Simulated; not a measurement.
in.yaml

```yaml
crystal:
  periodic: [false, false, false]
  atoms:
    - {symbol: Zr, position_ang: [0.000000, 0.000000, 0.148733]}
    - {symbol: Cl, position_ang: [0.000000, 0.000000, -2.230367]}
    - {symbol: H, position_ang: [0.000000, 0.000000, 2.081633]}
basis:
  gaussian: {orbitals: def2-SVP}
total_charge: 1
magnetization: {spin_polarized: false, initial_magnetization: 1}
correlation: {active_space: {ras: {orbitals: [5, 1, 39], electrons: 11, max_holes: 2, max_particles: 2}, fixed_orbitals: true}}
```

```sh
$ dft run in.yaml --threads 1 --pin off --events-out ev --progress --plain --max-ram 2393MiB
```

The program prints:

```
541 factors; integrals over basis functions are off by at most 1.4e-3 eV
mean field evaluation 1: about -13768.9408 eV, gradient 3.3e1 eV
mean field evaluation 2: about -13768.9874 eV, gradient 3.3e1 eV
mean field evaluation 4: about -13773.6322 eV, gradient 2.0e0 eV
mean field evaluation 8: about -13773.7071 eV, gradient 1.6e-1 eV
mean field evaluation 16: about -13773.7073 eV, gradient 7.1e-4 eV
mean field evaluation 32: about -13774.6855 eV, gradient 8.3e-1 eV
mean field evaluation 64: about -13774.0645 eV, gradient 4.2e0 eV
mean field evaluation 96: about -13769.5562 eV, gradient 3.1e1 eV
mean field evaluation 128: about -13773.5095 eV, gradient 2.1e-2 eV
mean field evaluation 160: about -13773.7073 eV, gradient 1.0e-2 eV
mean field -13774.68757148 eV, -506.2104314333 hartree, gradient 1.8e-6 eV, S^2 0.750000; 13 other end points of the search recorded, 0 dependent functions left out
reference -13774.68757148 eV, -506.2104314333 hartree; 15, 14 occupied and 39, 40 virtual orbitals, 541 factors
state -13779.84180976 eV, -506.3998461965 hartree
Total energy: -13779.84180976 eV, -506.3998461965 hartree
```

Natural occupations: 1.9853 1.9686 1.9661 1.9652 1.9652 0.9957 0.0235 0.0191 0.0191 0.0120 0.0106 0.0106 0.0095 0.0095 0.0086 0.0062 0.0050 0.0039 0.0039 0.0021 0.0021 0.0016 0.0015 0.0008.

Ran on 1 thread of Arm Neoverse V2, shared host: 3.8 s wall, 0.18 GiB peak host memory.
